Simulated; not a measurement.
# HSi (charge +1): composite energy at a relaxed geometry, by script

The task is a composite energy at a relaxed geometry, for HSi (charge +1).

Program: the Python package of the program. The levels of theory stand in the script. These are calculated values, not measurements.

### Step 1. Starting point

Bond lengths: Si1–H2 1.535 Å.

No structure file is read: the coordinates are typed or built in the script.

### Step 2. Script

Input file run_composite.py:

```python
# -*- coding: utf-8 -*-
"""Relax HSi(+) cheaply, then refine its energy."""

import dft as az
import numpy as np

GEOMETRY = """
Si    0.00000    0.00000    0.00000
H     0.00000    0.00000    1.53500
"""

hsi = az.Crystal.molecule()
for line in GEOMETRY.strip().splitlines():
    symbol, *xyz = line.split()
    hsi = hsi.atom(symbol, [float(v) for v in xyz])

model = (
    hsi.calculation()
    .basis(gaussian="def2-SVP")
    .functional("pbe0", dispersion="d3bj")
    .charge(1)
)
symbols = [site.symbol for site in hsi.cartesian_sites]
start = np.array([site.position_ang for site in hsi.cartesian_sites], dtype=float)
data = model.relax(force_tolerance=0.01, max_steps=100).run(threads=1, backend="cpu").report
end = np.array(data["positions_ang"])
print("final positions (A) and the move of each atom")
for symbol, xyz, old in zip(symbols, end, start):
    print(f"{symbol:2s} {xyz[0]:10.5f} {xyz[1]:10.5f} {xyz[2]:10.5f}   {np.linalg.norm(xyz - old):7.4f}")

minimum = az.Crystal.molecule()
for symbol, place in zip(symbols, end):
    minimum = minimum.atom(symbol, place.tolist())
at_minimum = minimum.calculation().charge(1)
# MP2 extrapolated to the basis limit, plus the small-basis difference CCSD(T) - MP2
level = lambda method, basis: at_minimum.basis(gaussian=basis).correlation(method).run(threads=1, backend="cpu").report
small, large, cluster = level("mp2", "cc-pVDZ"), level("mp2", "cc-pVTZ"), level("ccsd_t", "cc-pVDZ")
corr = lambda each: (each["free_energy_ev"] - each["reference_energy_ev"]) / 27.211386246
mp2_limit = (27 * corr(large) - 8 * corr(small)) / 19
pieces = {"HF / cc-pVTZ": large["reference_energy_ev"] / 27.211386246, "MP2 correlation, DZ-TZ limit": mp2_limit, "CCSD(T) - MP2 / cc-pVDZ": corr(cluster) - corr(small)}
for name, value in pieces.items():
    print(f"{name:32s} {value:14.6f} Ha")
print(f"{'sum':32s} {sum(pieces.values()):14.6f} Ha")
print("T1 diagnostic", round(cluster["correlation"]["coupled_cluster"]["t1_diagnostic"], 4))
```

### Step 3. The run

Run with:

```bash
$ python run_composite.py
```

What it wrote:

```text
final positions (A) and the move of each atom
Si   -0.00000    0.00000    0.00462    0.0046
H     0.00000   -0.00000    1.53038    0.0046
HF / cc-pVTZ                        -289.163673 Ha
MP2 correlation, DZ-TZ limit          -0.074746 Ha
CCSD(T) - MP2 / cc-pVDZ               -0.025062 Ha
sum                                 -289.263481 Ha
T1 diagnostic 0.0115
```

It took 3 s on 1 thread of Arm Neoverse N1, shared host; peak memory 0.15 GiB.

### Step 4. The relaxation of run 0, step by step

Relaxation path:

| step | energy from step 1 (eV) | largest force component (eV/Å) |
| --- | --- | --- |
| 1 | 0.0000 | 0.1480 |
| 2 | -0.0007 | 0.0287 |
| 3 | -0.0007 | 0.0001 |

Step 1 is the start.

Before: Bond lengths: Si1–H2 1.535 Å.

After: Bond lengths: Si1–H2 1.526 Å.

Run 0 is this relaxation; the runs after it count from 1.

### Step 5. The runs side by side

The 3 runs, in the order started:

| run | basis | method | energy (eV) | iterations in all | CPU time (s) |
| --- | --- | --- | --- | --- | --- |
| 1 | cc-pVDZ | mp2 | -7869.8680 | 15 | 0.13 |
| 2 | cc-pVTZ | mp2 | -7870.4427 | 15 | 0.22 |
| 3 | cc-pVDZ | ccsd_t | -7870.5500 | 20 | 0.22 |

### Step 6. Results

| quantity | value |
| --- | --- |
| T1 diagnostic | 0.0115 |
| composite energy | -289.263481 Ha |
| runs compared | 3 |

In words: All 3 runs converged, in 15 to 20 cycles. A T1 diagnostic under about 0.02 supports a single-reference treatment, as here. Run 0: The relaxation took 2 moves; the largest shift is 0.005 Å. The start was already close to the minimum. What to keep in mind:
- The sum leaves out core correlation, relativity, the Hartree-Fock basis error and zero-point energy; a DZ-TZ extrapolation is rough.
- Inner cores stay frozen, so this is valence correlation.
- For Al to Cl the sets with a tight d function, cc-pV(X+d)Z, are usual.
- An extrapolation from small basis sets is rough.
